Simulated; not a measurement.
Saddle point of CH4FNO, singlet (CH₃NO ([NH2][CH][O]) + HF → CH₃NO ([NH][CH][OH]) + HF; bonds formed: H1–F7, O5–H6; bonds broken: H1–N2, H6–F7), PBE0-D4/def2-TZVP structure:

```
atom    x (Å)    y (Å)    z (Å)
  H1  -1.0101   0.2603   0.5548
  N2   0.0485  -0.2336   0.8586
  C3   0.7788  -0.2570  -0.2024
  H4   1.7930  -0.6552  -0.2112
  O5   0.3401   0.1959  -1.3221
  H6  -0.6410   0.5311  -1.1130
  F7  -1.7387   0.7565  -0.2804
  H8   0.4295  -0.5981   1.7158
```

Energies are electronic, without zero-point energy. Barriers and step energies count from the start structure reached by relaxing down the imaginary mode; all methods use the PBE0-D4 structures, on which another method's saddle can fall below an end. Basis: def2-TZVPP, with def2-QZVPP for the basis limit; cores frozen in the correlated methods. B3LYP uses VWN-RPA correlation. Extrapolation: Hartree–Fock as exp(−7.88 √X), correlation as X^−2.97.

| method | barrier (kJ/mol) | step energy (kJ/mol) |
| --- | --- | --- |
| SPW92 | 20.6 | 33.0 |
| PBE-D4 | 46.1 | 41.0 |
| BLYP-D4 | 55.1 | 43.8 |
| r2SCAN-D4 | 51.2 | 43.0 |
| B97M-V | 67.4 | 45.7 |
| PBE0-D4 | 55.8 | 43.0 |
| B3LYP-D4 | 61.3 | 45.2 |
| r2SCAN0-D4 | 58.7 | 44.0 |
| BHLYP-D4 | 72.5 | 47.7 |
| CAM-B3LYP-D4 | 58.8 | 44.4 |
| wB97X-V | 62.0 | 44.6 |
| wB97M-V | 62.1 | 42.3 |
| B2PLYP | 63.4 | 45.2 |
| PBE-QIDH | 61.9 | 43.9 |
| RPA on PBE | ? | 40.1 |
| HF | ? | 55.8 |
| MP2 | ? | 42.5 |
| CCSD | 70.4 | 42.0 |
| CCSD(T) | 63.8 | 40.1 |

(1) Fill in the withheld barriers. (Judge from chemistry; the value comes from the calculation.)

No T1 diagnostic of these runs exceeds 0.016.

Results:

(1) Computed: HF 102.1; MP2 62.7; RPA on PBE 61.7 kJ/mol. Each is the energy of the saddle less that of the start structure, by the same method.

For comparison, the barrier by CCSD(T) at an estimated basis limit (MP2 extrapolated from triple and quadruple zeta, plus CCSD(T) − MP2 in triple zeta) is 63.1 kJ/mol.

Labels in which every atom is bracketed show which atoms are joined, not bond orders.

For scale, one of the runs: CCSD(T)/def2-TZVPP, 180 basis functions, launched by `dft run in.yaml --threads 2 --pin off --events-out ev --progress --plain --max-ram 4352MiB`. The run took 60 s on 2 CPU threads (shared host), with 1.9 GiB of host memory at its peak.
